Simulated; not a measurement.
Input for the program: R-PBE/def2-TZVPPD on SiH4 (SMILES [SiH4]) with ghost functions, monomers drawn apart or pushed together. Files ending in .json are basis or fitting sets from the Basis Set Exchange.

Input:
```yaml
crystal:
  periodic: [false, false, false]
  atoms:
    - {symbol: Si, position_ang: [-0.24613738, 0.04687569, 0.49853634]}
    - {symbol: H, position_ang: [0.04355055, 0.15977475, -0.95264155]}
    - {symbol: H, position_ang: [0.70713302, -0.91810712, 1.09116522]}
    - {symbol: H, position_ang: [-1.63420295, -0.42679459, 0.67625395]}
    - {symbol: H, position_ang: [-0.06512832, 1.37535047, 1.12299427]}
basis:
  gaussian:
    orbitals: def2-TZVPPD.json
    ghost_atoms:
      - {symbol: C, position_ang: [1.05591652, 0.53255349, 3.79487872]}
      - {symbol: S, position_ang: [-0.62789305, -0.15952479, 3.73157072]}
      - {symbol: H, position_ang: [1.63745560, 0.22938587, 2.92678991]}
      - {symbol: H, position_ang: [0.93872011, 1.61457038, 3.77832523]}
      - {symbol: H, position_ang: [1.56534513, 0.24653357, 4.71235065]}
      - {symbol: H, position_ang: [-0.27592320, -1.45537287, 3.73565513]}
hamiltonian:
  xc: {name: PBE}
scf: {lower_state_search: off}
```

Program output:

```
WARN dft: RAYON_NUM_THREADS=1 ignored (pool sized by the plan → 1); use --threads N
Functional definition: PBE
these checks for a lower state are left out or cut short: stability, starts, cluster_reference, orbital_swaps, neighbouring_geometries, increment
integrals: 0.21 GiB planned
1220 factors; their error is unknown
mean field: 1.42 GiB planned
mean field evaluation 1: about -7937.3029 eV, gradient 1.4e1 eV
mean field evaluation 2: about -7937.9179 eV, gradient 8.1e0 eV
mean field evaluation 4: about -7938.1668 eV, gradient 1.4e-1 eV
mean field evaluation 8: about -7938.1518 eV, gradient 2.6e-1 eV
mean field -7938.15190950 eV, -291.7217020014 hartree, gradient 8.1e-6 eV, S^2 0.000000; 0 other end points of the search recorded, 0 dependent functions left out
reference -7938.15195068 eV, -291.7217035150 hartree; 9, 9 occupied and 263, 263 virtual orbitals, 1220 factors
Total energy: -7938.15195068 eV, -291.7217035150 hartree
Checks for a lower state left out: stability, starts, cluster_reference, orbital_swaps, neighbouring_geometries, increment
```

The calculation finished and met its thresholds.

Cost: roughly 1.8 core-seconds.
